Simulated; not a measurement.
# Zone-centre TO phonon frequency of rock-salt HfN at several levels of theory

No measured value is used here.

| level (code) | value (cm⁻¹) | cell (Å³/atom) |
|---|---|---|
| LDA | 515 | 11.15 |
| PBE | [?] | 11.76 |
| PBEsol | 502 | 11.40 |
| r²SCAN | 492 | 11.58 |

Complete the blanks.


- PBE, value (cm⁻¹): 479

Density-functional levels without +SOC have no spin–orbit coupling. Each level is taken at its own relaxed cell. Cutoffs differ between the levels. The program's density-functional and Hartree–Fock values are scalar-relativistic unless marked +SOC, with PAW data made under PBE.
